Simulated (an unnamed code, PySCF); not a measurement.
Atom: tin atom, Sn (charge 0, triplet).

Total electronic energies in hartree. Correlated levels leave the core frozen unless marked. UHF or UKS for open shells. No spin-orbit coupling. The frozen core is the preceding noble-gas configuration, with the filled d and f shells of earlier blocks. Past Kr the def2 sets carry scalar-relativistic core potentials. Basis-set limits of correlation are two-point, X^-3; Hartree-Fock from the larger set.

```json
[
 {"level": "HF/def2-SVPD", "program": "unnamed code", "energy (Eh)": "-213.33649"},
 {"level": "TPSS/def2-TZVPD", "program": "PySCF", "energy (Eh)": "-214.16181"},
 {"level": "PBE-QIDH/def2-TZVPD", "program": "unnamed code", "energy (Eh)": "-213.97706"},
 {"level": "RPA@PBE/def2-QZVPP", "program": "unnamed code", "energy (Eh)": "-213.45289"},
 {"level": "RI-MP2/def2-TZVPP", "program": "unnamed code", "energy (Eh)": "-213.38288"},
 {"level": "RI-MP2/CBS(def2-TZVPP,def2-QZVPP)", "program": "unnamed code", "energy (Eh)": "-213.3900"},
 {"level": "CCSD(T)/def2-TZVPPD", "program": "unnamed code", "energy (Eh)": "-213.39758"},
 {"level": "CCSDT/def2-SVP", "program": "unnamed code", "energy (Eh)": "-213.38508"},
 {"level": "CCSD(T)/CBS(def2-TZVPPD,def2-QZVPPD)", "program": "unnamed code", "energy (Eh)": "-213.4028"}
]
```

Totals of different functionals don't rank their quality; only differences between species are comparable.

The unnamed code is a first-principles code.
